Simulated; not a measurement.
Job for the program: R-CCSD(T)/aug-cc-pV(D+d)Z on SiH4 (SMILES [SiH4]) with ghost functions, monomers drawn apart or pushed together. Files ending in .json are basis or fitting sets from the Basis Set Exchange.

Input:
```yaml
crystal:
  periodic: [false, false, false]
  atoms:
    - {symbol: Si, position_ang: [0.04975310, 0.05632914, -0.01268721]}
    - {symbol: H, position_ang: [0.11787617, 0.14422935, -1.48874344]}
    - {symbol: H, position_ang: [-1.33638392, -0.25746670, 0.40139849]}
    - {symbol: H, position_ang: [0.45894487, 1.34966639, 0.57991665]}
    - {symbol: H, position_ang: [0.95838262, -1.01139831, 0.46237679]}
basis:
  gaussian:
    orbitals: aug-cc-pV_D+d_Z.json
    ghost_atoms:
      - {symbol: H, position_ang: [-0.16559558, -0.18977738, 4.70798476]}
      - {symbol: H, position_ang: [-0.20572398, -0.22944182, 5.44962962]}
magnetization: {spin_polarized: false}
correlation: {method: ccsd_t, electrons: outside_noble_gas}
scf: {lower_state_search: off}
```

The head of its log:

```
WARN dft: RAYON_NUM_THREADS=1 ignored (pool sized by the plan → 1); use --threads N
Functional definition: HF
these checks for a lower state are left out or cut short: stability, starts, cluster_reference, orbital_swaps, neighbouring_geometries, increment
integrals: 0.08 GiB planned
846 factors; integrals over basis functions are off by at most 9.5e-4 eV
mean field: 0.14 GiB planned
mean field evaluation 1: about -7924.6878 eV, gradient 9.7e0 eV
mean field evaluation 2: about -7924.6870 eV, gradient 9.7e0 eV
mean field evaluation 4: about -7925.3248 eV, gradient 3.2e-1 eV
mean field evaluation 8: about -7925.3254 eV, gradient 1.5e-5 eV
mean field -7925.32542569 eV, -291.2503374157 hartree, gradient 7.6e-7 eV, S^2 0.000000; 0 other end points of the search recorded, 0 dependent functions left out
5 core orbitals not correlated
reference -7925.32542569 eV, -291.2503374157 hartree; 4, 4 occupied and 77, 77 virtual orbitals, 846 factors
```

Question: What total energy does the run end on?

Answer: -291.4067 hartree (reference determinant -291.2503, T1 diagnostic 0.011).
